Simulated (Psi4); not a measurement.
# BH3S2 (SMILES SBS): BLYP/aug-cc-pVDZ

Aim: the vertical electron affinity of BH3S2 at BLYP/aug-cc-pVDZ, from 2 runs. 

The calculation is run with Psi4 1.11.

4 further runs of the same task are left out: 3 that didn't finish, 1 set aside as unsound or not needed.

## 1. The molecule

The species is BH3S2 (6 atoms), meant as a singlet with charge 0. As SMILES, `SBS`. Geometry: relaxed at PBE0-D4/def2-TZVP. This is one conformer, not always the lowest.

Bond lengths: S1–B2 1.783 Å, B2–S3 1.787 Å, S1–H4 1.346 Å, B2–H5 1.190 Å, S3–H6 1.342 Å. Angles: S1–B2–S3 122.5°, S1–B2–H5 116.2°, S3–B2–H5 121.4°, B2–S1–H4 98.9°, B2–S3–H6 97.3°.

## 2. Energy and gradient at BLYP/aug-cc-pVDZ

Contents of bh3s2.json:

```json
{
 "schema_name": "qcschema_input",
 "schema_version": 1,
 "molecule": {
  "schema_name": "qcschema_molecule",
  "schema_version": 2,
  "symbols": ["S", "B", "S", "H", "H", "H"],
  "geometry": [-1.54938645, -1.14366225, -2.86576967, 0.17272097, -0.85717977, 0.01681856, 0.62946777, 2.10666668, 1.56809474, -2.16487025, 1.30032055, -3.20232989, 1.01194834, -2.76315754, 0.8645497, 1.97967709, 1.23606986, 3.53152018],
  "molecular_charge": 0,
  "molecular_multiplicity": 1,
  "fix_symmetry": "c1"
 },
 "driver": "gradient",
 "model": {
  "method": "blyp",
  "basis": "aug-cc-pVDZ"
 },
 "keywords": {
  "reference": "rks",
  "puream": true,
  "e_convergence": 1e-09,
  "d_convergence": 1e-08,
  "scf_type": "pk",
  "dft_radial_points": 99,
  "dft_spherical_points": 590
 }
}
```

The run is started by

```sh
$ psi4 --qcschema bh3s2.json -n 1 --memory 1600MB
```

stdout:

```text
[...]
  Running in c1 symmetry.
[...]
  Nuclear repulsion =  119.768715328681608
[...]
  Multiplicity = 1
[...]
  Nalpha       = 20
  Nbeta        = 20
[...]
    Number of basis functions: 104
[...]
   @RKS iter   1:  -822.81243754673835   -8.74669e-04   5.76468e-03 DIIS/ADIIS
[...]
   @RKS iter  12:  -823.07071224959111   -3.52429e-12   3.86186e-09 DIIS
[...]
    Orbital Energies [Eh]
    ---------------------
    Doubly Occupied:
       1A    -88.150306     2A    -88.149405     3A     -7.694800
       4A     -7.693665     5A     -6.580337     6A     -5.725310
       7A     -5.724258     8A     -5.720518     9A     -5.719328
      10A     -5.717774    11A     -5.716659    12A     -0.701339
      13A     -0.668581    14A     -0.450494    15A     -0.406730
      16A     -0.356434    17A     -0.301828    18A     -0.289261
      19A     -0.280419    20A     -0.231325
[...]
  @RKS Final Energy:  -823.07071224959111
   => Energetics <=
    Nuclear Repulsion Energy =            119.7687153286816084
    One-Electron Energy =               -1372.8478816269271192
    Two-Electron Energy =                 486.5175559740846438
    DFT Exchange-Correlation Energy =     -56.5091019254301443
    Empirical Dispersion Energy =           0.0000000000000000
    VV10 Nonlocal Energy =                  0.0000000000000000
    Total Energy =                       -823.0707122495911108
[...]
 Multipole Moments:
 ------------------------------------------------------------------------------------
     Multipole            Electronic (a.u.)      Nuclear  (a.u.)        Total (a.u.)
 ------------------------------------------------------------------------------------
 L = 1.  Multiply by 2.5417464519 to convert [e a0] to [Debye]
 Dipole X            :         -0.5490883            0.6561935            0.1071052
 Dipole Y            :          0.0906026            0.0595063            0.1501089
 Dipole Z            :         -0.8702653            1.0857936            0.2155283
 Magnitude           :                                                    0.2836488
[...]
  -Total Gradient:
     Atom            X                  Y                   Z
    ------   -----------------  -----------------  -----------------
       1        0.004235066656     0.013209282105     0.010503152853
       2       -0.003003183952     0.006725975458    -0.003067796737
       3        0.003901038179    -0.015846947134     0.002038432110
       4        0.003435769958    -0.011777519609     0.002386702701
       5       -0.001889215033     0.004176859576    -0.001939680851
       6       -0.006676038356     0.003513597680    -0.009914875785
[...]
```

The result, in JSON:

```text
{
 "driver": "gradient",
 "model": {
  "method": "blyp",
  "basis": "aug-cc-pVDZ"
 },
 "success": true,
 "return_result": [0.004235066656111619, 0.013209282104881648, 0.010503152853187675, -0.003003183951963263, 0.006725975458045846, -0.003067796736616113, 0.0039010381788477932, -0.015846947133649314, 0.002038432109724514, 0.0034357699580379528, -0.011777519609208226, 0.002386702701485402, -0.001889215032864891, 0.0041768595764532235, -0.0019396808509782731, -0.0066760383563466, 0.003513597679639713, -0.009914875784625576],
 "properties": {
  "calcinfo_nbasis": 104,
  "calcinfo_nmo": 104,
  "calcinfo_nalpha": 20,
  "calcinfo_nbeta": 20,
  "calcinfo_natom": 6,
  "nuclear_repulsion_energy": 119.76871532868161,
  "return_energy": -823.0707122495911,
  "return_gradient": [0.004235066656111619, 0.013209282104881648, 0.010503152853187675, -0.003003183951963263, 0.006725975458045846, -0.003067796736616113, 0.0039010381788477932, -0.015846947133649314, 0.002038432109724514, 0.0034357699580379528, -0.011777519609208226, 0.002386702701485402, -0.001889215032864891, 0.0041768595764532235, -0.0019396808509782731, -0.0066760383563466, 0.003513597679639713, -0.009914875784625576],
  "scf_one_electron_energy": -1372.8478816269271,
  "scf_two_electron_energy": 486.51755597408464,
  "scf_xc_energy": -56.509101925430144,
  "scf_dipole_moment": [0.10710519211676339, 0.15010886135477974, 0.2155282723603651],
  "scf_total_energy": -823.0707122495911,
  "scf_total_gradient": [0.004235066656111619, 0.013209282104881648, 0.010503152853187675, -0.003003183951963263, 0.006725975458045846, -0.003067796736616113, 0.0039010381788477932, -0.015846947133649314, 0.002038432109724514, 0.0034357699580379528, -0.011777519609208226, 0.002386702701485402, -0.001889215032864891, 0.0041768595764532235, -0.0019396808509782731, -0.0066760383563466, 0.003513597679639713, -0.009914875784625576],
  "scf_iterations": 12
 }
}
```

Wall time 29 s (1 thread of AMD EPYC 9R45 (Zen 5), shared host); peak memory 0.8 GiB.

## 3. The doublet anion at the same level

Contents of job.py:

```python
import psi4

psi4.set_memory('1600 MB')
psi4.set_num_threads(1)
psi4.set_output_file('output.dat', False)

m = psi4.geometry("""
-1 2
S     -0.819900    -0.605200    -1.516500
B      0.091400    -0.453600     0.008900
S      0.333100     1.114800     0.829800
H     -1.145600     0.688100    -1.694600
H      0.535500    -1.462200     0.457500
H      1.047600     0.654100     1.868800
symmetry c1
""")

psi4.set_options({
    'basis': 'aug-cc-pVDZ',
    'reference': 'uks',
    'puream': True,
    'e_convergence': 1e-09,
    'd_convergence': 1e-08,
    'scf_type': 'pk',
    'dft_radial_points': 99,
    'dft_spherical_points': 590,
    'maxiter': 200,
})

result, w = psi4.gradient('BLYP', return_wfn=True)
psi4.oeprop(w, 'DIPOLE', 'WIBERG_LOWDIN_INDICES', 'QUADRUPOLE')
print('gradient / Eh bohr^-1')
print(result.np.round(6))
print(f'energy = {w.energy():.10f} Eh')
```

The run is started by

```sh
$ python job.py
```

output.dat:

```text
[...]
  Running in c1 symmetry.
[...]
  Nuclear repulsion =  119.768715267477347
[...]
  Multiplicity = 2
[...]
  Nalpha       = 21
  Nbeta        = 20
[...]
    Number of basis functions: 104
[...]
   @UKS iter   1:  -822.51467852721532    2.96884e-01   7.97592e-03 DIIS/ADIIS
[...]
   @UKS iter  18:  -823.05376824618622   -6.70752e-12   1.93507e-09 DIIS
[...]
   @S^2 Observed:                7.501941495E-01
[...]
    Orbital Energies [Eh]
    ---------------------
    Alpha Occupied:
       1A    -88.008628     2A    -88.003721     3A     -7.553614
       4A     -7.548479     5A     -6.441351     6A     -5.583853
       7A     -5.579336     8A     -5.578512     9A     -5.576893
      10A     -5.574285    11A     -5.571934    12A     -0.560262
      13A     -0.526718    14A     -0.311458    15A     -0.263593
      16A     -0.216794    17A     -0.164556    18A     -0.149572
      19A     -0.142770    20A     -0.093345    21A      0.067510
    Alpha Virtual:
      22A      0.072913    23A      0.077374    24A      0.093984
      25A      0.111371    26A      0.115664    27A      0.127307
[...]
  @UKS Final Energy:  -823.05376824618622
   => Energetics <=
    Nuclear Repulsion Energy =            119.7687152674773472
    One-Electron Energy =               -1378.4831775691170606
    Two-Electron Energy =                 492.2720499021235128
    DFT Exchange-Correlation Energy =     -56.6113558466699800
    Empirical Dispersion Energy =           0.0000000000000000
    VV10 Nonlocal Energy =                  0.0000000000000000
    Total Energy =                       -823.0537682461862232
[...]
  -Total Gradient:
     Atom            X                  Y                   Z
    ------   -----------------  -----------------  -----------------
       1        0.004643266087     0.023656370810     0.014009032942
       2       -0.003928115339     0.002493579902    -0.005686258741
       3        0.012530348844    -0.020138458549     0.014940544793
       4        0.004933574538    -0.019352819671     0.002750849786
       5       -0.001862756207     0.003662154455    -0.002054161939
       6       -0.016314251693     0.009680889391    -0.023956173491
[...]
 Multipole Moments:
 ------------------------------------------------------------------------------------
     Multipole            Electronic (a.u.)      Nuclear  (a.u.)        Total (a.u.)
 ------------------------------------------------------------------------------------
 L = 1.  Multiply by 2.5417464519 to convert [e a0] to [Debye]
 Dipole X            :         -1.2193078            0.6561935           -0.5631143
 Dipole Y            :         -0.2239638            0.0595063           -0.1644575
 Dipole Z            :         -2.0474537            1.0857936           -0.9616600
 Magnitude           :                                                    1.1264697
 L = 2.  Multiply by 1.3450342976 to convert [e a0^2] to [Debye ang]
 Quadrupole XX       :        -94.4242807           50.2955599          -44.1287208
 Quadrupole XY       :        -47.8085435           49.2141158            1.4055723
[...]
```

Standard output:

```text
gradient / Eh bohr^-1
[[ 0.004643  0.023656  0.014009]
 [-0.003928  0.002494 -0.005686]
 [ 0.01253  -0.020138  0.014941]
 [ 0.004934 -0.019353  0.002751]
 [-0.001863  0.003662 -0.002054]
 [-0.016314  0.009681 -0.023956]]
energy = -823.0537682462 Eh
```

It took 47 s on 1 thread of AMD EPYC 9R45 (Zen 5), shared host; peak memory 0.77 GiB.

## 4. Results

At BLYP/aug-cc-pVDZ:

| quantity | value |
| --- | --- |
| singlet BH3S2: total energy | -823.07071 Eh |
| singlet BH3S2: dipole moment | 0.72 D |
| singlet BH3S2: HOMO energy | -6.29 eV |
| singlet BH3S2: LUMO energy | -1.69 eV |
| singlet BH3S2: HOMO–LUMO gap | 4.61 eV |
| singlet BH3S2: largest force on an atom | 0.895 eV/Å |
| doublet anion: total energy | -823.05377 Eh |
| doublet anion: HOMO energy (highest over α and β) | 1.84 eV |
| doublet anion: LUMO energy (lowest over α and β) | 1.98 eV |
| doublet anion: ⟨S²⟩ | 0.750 |
| doublet anion: largest force on an atom | 1.571 eV/Å |
| vertical electron affinity (to the doublet anion) | -0.461 eV |

**Reading.** The anion lies 0.46 eV (10.6 kcal/mol) above the neutral: the electron isn't bound at this level, and such a value depends on the basis. The largest force (singlet BH3S2) is 0.89 eV/Å: the shape isn't a stationary point for this species at this level. The HOMO (doublet anion) lies at positive energy, 1.84 eV, as semi-local functionals often give for anions; only total energies tell whether the electron is bound.
